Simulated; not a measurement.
# Smallest direct gap on the k points sampled of chalcopyrite CuInS₂ at several levels of theory

No measured value is used here.

| level (code) | value (eV) | cell (Å³/atom) |
|---|---|---|
| LDA | 0.03 | 20.11 |
| PBE-D3(BJ) | 0.04 | 21.02 |
| PBE-D4 | 0.04 | 21.00 |
| PBEsol-D3(BJ) | 0.08 | 20.14 |
| r²SCAN+SOC | 0.45 | 21.22 |
| r²SCAN-D4 | 0.39 | 20.97 |
| r²SCAN+rVV10 | 0.36 | 20.94 |
| B3LYP (VWN-RPA form) | 1.60 | 21.22 |
| CAM-B3LYP | 4.00 | 21.22 |
| HSE06+SOC | 1.34 | 21.22 |
| PBE0 | 1.99 | 21.22 |
| r²SCAN0 | 2.24 | 21.22 |

Computed values are for a static lattice. Levels without +SOC have no spin–orbit coupling; where heavier elements are present it shifts gaps, mostly down, and can invert bands.  Values are at the level's own equilibrium cell; r²SCAN+SOC at the measured cell; B3LYP (VWN-RPA form) at the measured cell; CAM-B3LYP at the measured cell; HSE06+SOC at the measured cell; PBE0 at the measured cell; r²SCAN0 at the measured cell. Cutoffs and k meshes differ between the levels. The program's density-functional and Hartree–Fock values are scalar-relativistic unless marked +SOC, with PAW data made under PBE.

The program is a first-principles code.
